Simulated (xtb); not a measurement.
xtb input (GFN2-xTB):

```bash
xtb mol.xyz --gfn 2 --ohess tight --chrg -1 --uhf 1
```
mol.xyz:
```
2

Li     0.39177771     0.11476892    -0.54537464
H     -0.41362515    -0.13742138     0.56624985
```

End of the output:

```
          :.................................................:

    mode    ω/cm⁻¹     T·S(HO)/kcal·mol⁻¹    T·S(FR)/kcal·mol⁻¹   T·S(vib)
   ------------------------------------------------------------------------
   ------------------------------------------------------------------------

   temp. (K)  partition function   enthalpy   heat capacity  entropy
                                   cal/mol     cal/K/mol   cal/K/mol   J/K/mol
 298.15  VIB   1.01                   33.523      0.496      0.138
         ROT   53.2                  592.502      1.987      9.883
         INT   53.9                  626.025      2.483     10.022
         TR   0.217E+26             1481.254      4.968     32.155
         TOT                        2107.2790     7.4516    42.1769   176.4680

       T/K    H(0)-H(T)+PV         H(T)/Eh          T*S/Eh         G(T)/Eh
   ------------------------------------------------------------------------
    298.15    0.335816E-02    0.541494E-02    0.200396E-01   -0.146246E-01
   ------------------------------------------------------------------------

         :::::::::::::::::::::::::::::::::::::::::::::::::::::
         ::                  THERMODYNAMIC                  ::
         :::::::::::::::::::::::::::::::::::::::::::::::::::::
         :: total free energy          -0.858200597638 Eh   ::
         ::.................................................::
         :: total energy               -0.843575953841 Eh   ::
         :: zero point energy           0.002056779020 Eh   ::
         :: G(RRHO) w/o ZPVE           -0.016681422817 Eh   ::
         :: G(RRHO) contrib.           -0.014624643797 Eh   ::
         :::::::::::::::::::::::::::::::::::::::::::::::::::::

optimized geometry written to: xtbopt.xyz

           -------------------------------------------------
          | TOTAL ENERGY               -0.843575953841 Eh   |
          | TOTAL ENTHALPY             -0.838161012049 Eh   |
          | TOTAL FREE ENERGY          -0.858200597638 Eh   |
          | GRADIENT NORM               0.000043097482 Eh/α |
          | HOMO-LUMO GAP               2.269320664463 eV   |
           -------------------------------------------------

------------------------------------------------------------------------
------------------------------------------------------------------------
 total:
 SCF:
 ANC optimizer:
 analytical hessian:
```
